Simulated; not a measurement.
**As2Se3 (P2₁/c, No. 14)**

Method: PBE-D3(BJ) (PAW).

Settings: plane-wave cutoff 500 eV, scalar-relativistic PAW data made under PBE.

Cell (relaxed at this level):

```xyz
20
Lattice="-4.0695 0.0000 -0.0034 -0.0975 0.0000 -12.1965 0.0000 -9.7093 0.0000" Properties=species:S:1:pos:R:3 pbc="T T T"
As    -3.7788    -7.8219    -9.0179
As    -0.3882    -1.8874    -3.1821
As    -2.4717    -2.9673    -9.2820
As    -1.6953    -6.7421    -2.9179
As    -1.6752    -6.5119    -6.2478
As    -2.4918    -3.1975    -5.9521
As    -0.5058    -1.6572   -12.0486
As    -3.6612    -8.0521    -0.1513
Se    -2.1824    -8.6119    -7.3192
Se    -1.9847    -1.0975    -4.8808
Se    -4.0682    -3.7572   -10.9807
Se    -0.0988    -5.9521    -1.2192
Se    -0.1390    -5.6516    -7.9994
Se    -4.0281    -4.0577    -4.2006
Se    -2.0420    -0.7970   -10.2971
Se    -2.1250    -8.9124    -1.9028
Se    -2.3101    -6.7966   -10.7519
Se    -1.8569    -2.9127    -1.4480
Se    -3.9404    -1.9419    -7.5480
Se    -0.2266    -7.7674    -4.6519
```

```yaml
equilibrium_volume_per_atom: 24.10 Å³/atom
```

Note: the relaxation could not lower the start's symmetry, so the cell can be a saddle point above a distorted one; the volume lies 6 % below that of the published cell.

Static lattice: no zero-point or thermal effects.

It cost about 70 core-minutes (a rough figure) of CPU time.
